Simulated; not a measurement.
Input for the program: R-CCSD(T)/aug-cc-pV(T+d)Z on SiH4 (SMILES [SiH4]) with ghost functions, monomers drawn apart or pushed together. Files ending in .json are basis or fitting sets from the Basis Set Exchange.

Input:
```yaml
crystal:
  periodic: [false, false, false]
  atoms:
    - {symbol: Si, position_ang: [0.03522017, 0.23516418, 3.96968788]}
    - {symbol: H, position_ang: [0.85111641, 1.34468970, 3.43282154]}
    - {symbol: H, position_ang: [-1.34578609, 0.32622669, 3.44470529]}
    - {symbol: H, position_ang: [0.00001366, 0.31278255, 5.44845734]}
    - {symbol: H, position_ang: [0.62484116, -1.06174725, 3.56633263]}
basis:
  gaussian:
    orbitals: aug-cc-pV_T+d_Z.json
    ghost_atoms:
      - {symbol: Cl, position_ang: [-0.06853986, -0.33803311, -0.32481316]}
      - {symbol: H, position_ang: [-0.67544480, -1.32229006, 0.22906320]}
magnetization: {spin_polarized: false}
correlation: {method: ccsd_t, electrons: outside_noble_gas}
scf: {lower_state_search: off}
```

It printed:

```
Functional definition: HF
[...]
these checks for a lower state are left out or cut short: stability, starts, cluster_reference, orbital_swaps, neighbouring_geometries, increment
integrals: 1.15 GiB planned
1258 factors; integrals over basis functions are off by at most 1.5e-3 eV
mean field: 0.55 GiB planned
mean field evaluation 1: about -7925.0114 eV, gradient 1.0e1 eV
mean field evaluation 2: about -7925.0116 eV, gradient 1.0e1 eV
mean field evaluation 4: about -7925.6916 eV, gradient 3.8e-1 eV
mean field evaluation 8: about -7925.6925 eV, gradient 4.2e-5 eV
mean field -7925.69253822 eV, -291.2638285523 hartree, gradient 2.5e-6 eV, S^2 0.000000; 0 other end points of the search recorded, 0 dependent functions left out
5 core orbitals not correlated
reference -7925.69253822 eV, -291.2638285523 hartree; 4, 4 occupied and 216, 216 virtual orbitals, 1258 factors
second order -3.96248768 eV of doubles, -0.00000000 eV of singles
coupled cluster: 1.21 GiB planned
cycle   1  -4.54174498 eV  change   -5.8e-1 eV  update   5.4e-2
cycle   2  -4.75864593 eV  change   -2.2e-1 eV  update   1.9e-2
cycle   3  -4.76408936 eV  change   -5.4e-3 eV  update   4.4e-3
cycle   4  -4.76236213 eV  change    1.7e-3 eV  update   1.5e-3
cycle   5  -4.76203809 eV  change    3.2e-4 eV  update   4.4e-4
cycle   6  -4.76202943 eV  change    8.7e-6 eV  update   1.0e-4
cycle   7  -4.76204171 eV  change   -1.2e-5 eV  update   2.6e-5
cycle   8  -4.76204648 eV  change   -4.8e-6 eV  update   7.3e-6
perturbative correction -0.10930978 eV, -0.0040170602 hartree
Total energy: -7930.56389448 eV, -291.4428475930 hartree
Checks for a lower state left out: stability, starts, cluster_reference, orbital_swaps, neighbouring_geometries, increment
```

The run converged.

Cost: around 3 core-minutes (rough).
